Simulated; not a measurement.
Structure relaxation of GaRe2

Computed with DFT PBE, scalar-relativistic, plane waves, PAW. Cutoff 420 eV, Γ-centred k mesh, Gaussian smearing, no spin polarisation in the final step.

The start puts GaRe2 on the beta-cristobalite structure type (Fd-3m, No. 227), with Ga in place of Si, Re in place of O, at a guessed volume.

```yaml
crystal:
  lattice:
    - [0.00000, 3.96566, 3.96566]
    - [3.96566, 0.00000, 3.96566]
    - [3.96566, 3.96566, 0.00000]
  atoms:
    - { symbol: Ga, position: [0.50000, 0.50000, 0.50000] }
    - { symbol: Ga, position: [0.75000, 0.75000, 0.75000] }
    - { symbol: Re, position: [0.62500, 0.62500, 0.62500] }
    - { symbol: Re, position: [0.12500, 0.62500, 0.62500] }
    - { symbol: Re, position: [0.62500, 0.62500, 0.12500] }
    - { symbol: Re, position: [0.62500, 0.12500, 0.62500] }
```

Cell and atoms relax at zero pressure; the relaxation can't lower the symmetry of the start. After a coarse first stage the cell is made exact in the group found at 0.06 Å.

Energies over the elements count from the elements' standard structures at the same level, with no empirical corrections.

Problem. Describe the relaxed structure.

Solution. It keeps Fd-3m (No. 227). The result has the beta-cristobalite structure. Conventional cell: a = 10.802 Å. Ga has 4 Re at 2.34 Å; Re has 2 Ga at 2.34 Å.

```
Ga Re
1.0
     0.00000    5.40089    5.40089
     5.40089    0.00000    5.40089
     5.40089    5.40089    0.00000
Ga Re
2 4
Direct
  0.50000 0.50000 0.50000
  0.75000 0.75000 0.75000
  0.62500 0.62500 0.62500
  0.12500 0.62500 0.62500
  0.62500 0.62500 0.12500
  0.62500 0.12500 0.62500
```

Problem. What are its volume, energy, density and gap?

Solution. The volume per atom is 52.51 Å³ and the density is 4.66 g/cm³. The energy over the elements is 4.89 eV/atom and the gap on the 6×6×6 mesh is 0 eV (a metal).

The final run used a 6×6×6 mesh on its 6-atom cell and 0.10 eV smearing. For metals, differences of a few meV/atom aren't resolved. Spin–orbit coupling is left out. A structure relaxed within its symmetry needn't be a true minimum.

Cost: 3 runs of about 1.7 core-minutes in all, on Arm Neoverse V2 (shared hosts).